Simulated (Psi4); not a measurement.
# [S3]2− ([S3]2-) at HF/def2-QZVPPD (density fitting, sweep point 7)

Aim: the vertical ionisation energy of [S3]2− ([S3]2-) at HF/def2-QZVPPD (density fitting, sweep point 7), from 2 runs. 

The results are computed with Psi4 1.11.

## 1. The molecule

The species is [S3]2− (3 atoms), meant as a singlet with charge -2. The coordinates come from a GFN2-xTB relaxation.

Bond lengths: S1–S2 2.028 Å, S2–S3 2.028 Å. Angles: S1–S2–S3 112.4°.

## 2. A single-point energy at HF/def2-QZVPPD (density fitting, sweep point 7)

run.py

```python
import psi4

psi4.set_memory(1600000000)
psi4.set_num_threads(1)
psi4.set_output_file('psi4.out', False)

m = psi4.geometry("""
-2 1
S      1.34848967    -0.30063653     2.95581512
S     -0.76626505     1.19109438     0.12846358
S     -0.58222462    -0.89043895    -3.08427870
units au
symmetry c1
""")

psi4.set_options({
    'basis': 'def2-QZVPPD',
    'reference': 'rhf',
    'puream': True,
    'scf_type': 'df',
})

e_tot, wfn = psi4.energy('scf', return_wfn=True)
print(f'total energy {e_tot:.8f} hartree = {e_tot * 27.211386:.5f} eV')
```

Run with:

```bash
$ python run.py
```

psi4.out:

```text
[...]
  Running in c1 symmetry.
[...]
  Nuclear repulsion =  173.783652772933920
[...]
  Multiplicity = 1
[...]
  Nalpha       = 25
  Nbeta        = 25
[...]
    Number of basis functions: 237
[...]
   @DF-RHF iter   1: -1192.44109770969862   -4.33713e-01   2.14456e-03 DIIS/ADIIS
[...]
   @DF-RHF iter   9: -1192.57283233887119   -3.32933e-07   3.95723e-07 DIIS
[...]
    Orbital Energies [Eh]
    ---------------------
    Doubly Occupied:
       1A    -91.620922     2A    -91.563004     3A    -91.563001
       4A     -8.618054     5A     -8.563121     6A     -8.563114
       7A     -6.299711     8A     -6.298680     9A     -6.298043
      10A     -6.244789    11A     -6.244787    12A     -6.243173
      13A     -6.243172    14A     -6.242950    15A     -6.242949
      16A     -0.678753    17A     -0.529265    18A     -0.376283
      19A     -0.128842    20A     -0.110201    21A     -0.104946
      22A      0.010606    23A      0.024674    24A      0.030793
      25A      0.094533
[...]
  @DF-RHF Final Energy: -1192.57283233887119
   => Energetics <=
    Nuclear Repulsion Energy =            173.7836527729339196
    One-Electron Energy =               -2015.4786692828297419
    Two-Electron Energy =                 649.1221841710246281
    Total Energy =                      -1192.5728323388711942
[...]
 Multipole Moments:
 ------------------------------------------------------------------------------------
     Multipole            Electronic (a.u.)      Nuclear  (a.u.)        Total (a.u.)
 ------------------------------------------------------------------------------------
 L = 1.  Multiply by 2.5417464519 to convert [e a0] to [Debye]
 Dipole X            :         -0.7561450           -0.0000000           -0.7561450
 Dipole Y            :         -0.0718532            0.0000000           -0.0718532
 Dipole Z            :          0.0000000            0.0000000            0.0000000
 Magnitude           :                                                    0.7595513
[...]
```

On the terminal:

```text
total energy -1192.57283234 hartree = -32451.55967 eV
```

It took 4.2 s on 1 thread of Intel Xeon Platinum 8559C (Emerald Rapids), shared host; peak memory 0.42 GiB.

## 3. Doublet [S3]− at the same level

job.py

```python
import psi4

psi4.set_memory('1600 MB')
psi4.set_num_threads(1)
psi4.core.set_output_file('s3.out', False)

geom = psi4.geometry("""
-1 2
S      1.34848967    -0.30063653     2.95581512
S     -0.76626505     1.19109438     0.12846358
S     -0.58222462    -0.89043895    -3.08427870
units au
symmetry c1
""")

psi4.set_options({
    'basis': 'def2-QZVPPD',
    'reference': 'uhf',
    'puream': True,
    'scf_type': 'df',
    'maxiter': 150,
})

E, wfn = psi4.energy('scf', molecule=geom, return_wfn=True)
print('E =', round(E, 9))
```

Run with:

```bash
$ python job.py
```

s3.out:

```text
[...]
  Running in c1 symmetry.
[...]
  Nuclear repulsion =  173.783652772933920
[...]
  Multiplicity = 2
[...]
  Nalpha       = 25
  Nbeta        = 24
[...]
    Number of basis functions: 237
[...]
   @DF-UHF iter   1: -1192.63513219323295   -6.27747e-01   1.84223e-03 ADIIS/DIIS
[...]
   @DF-UHF iter  11: -1192.70816562841128   -1.00916e-07   2.07386e-07 DIIS
[...]
   @S^2 Observed:                7.847075993E-01
[...]
    Orbital Energies [Eh]
    ---------------------
    Alpha Occupied:
       1A    -91.866942     2A    -91.760831     3A    -91.760781
       4A     -8.860198     5A     -8.761000     6A     -8.760948
       7A     -6.550931     8A     -6.539395     9A     -6.537989
      10A     -6.445695    11A     -6.445635    12A     -6.441071
      13A     -6.441021    14A     -6.439693    15A     -6.439642
      16A     -0.902229    17A     -0.735069    18A     -0.600647
      19A     -0.345175    20A     -0.335243    21A     -0.318877
      22A     -0.205447    23A     -0.173254    24A     -0.161951
      25A     -0.142270
    Alpha Virtual:
[...]
  @DF-UHF Final Energy: -1192.70816562841128
   => Energetics <=
    Nuclear Repulsion Energy =            173.7836527729339196
    One-Electron Energy =               -2005.5975861394031199
    Two-Electron Energy =                 639.1057677380580344
    Total Energy =                      -1192.7081656284112796
  UHF NO Occupations:
  HONO-2 :   23  A 1.9943345
  HONO-1 :   24  A 1.9934560
[...]
 Multipole Moments:
 ------------------------------------------------------------------------------------
     Multipole            Electronic (a.u.)      Nuclear  (a.u.)        Total (a.u.)
 ------------------------------------------------------------------------------------
 L = 1.  Multiply by 2.5417464519 to convert [e a0] to [Debye]
 Dipole X            :         -0.5328757           -0.0000000           -0.5328757
 Dipole Y            :         -0.0499017            0.0000000           -0.0499017
 Dipole Z            :         -0.0000000            0.0000000           -0.0000000
 Magnitude           :                                                    0.5352072
[...]
```

Standard output:

```text
E = -1192.708165628
```

Run time: 5.4 s. Hardware: 1 thread of Intel Xeon Platinum 8559C (Emerald Rapids), shared host; peak memory 0.43 GiB.

## 4. Results

Level: HF/def2-QZVPPD (density fitting, sweep point 7).

| quantity | value |
| --- | --- |
| singlet [S3]2−: total energy | -1192.57283 Eh |
| singlet [S3]2−: HOMO energy | 2.57 eV |
| singlet [S3]2−: LUMO energy | 6.55 eV |
| singlet [S3]2−: HOMO–LUMO gap (to an unbound level, set by the basis) | 3.98 eV |
| doublet [S3]−: total energy | -1192.70817 Eh |
| doublet [S3]−: HOMO energy (highest over α and β) | -3.38 eV |
| doublet [S3]−: LUMO energy (lowest over α and β) | 3.96 eV |
| doublet [S3]−: ⟨S²⟩ | 0.785 |
| vertical detachment energy (to the doublet anion) | -3.683 eV |

What this shows: The HOMO (singlet [S3]2−) lies at positive energy, 2.57 eV: the electron is unbound at this level or held by a compact basis; values depend on the basis.
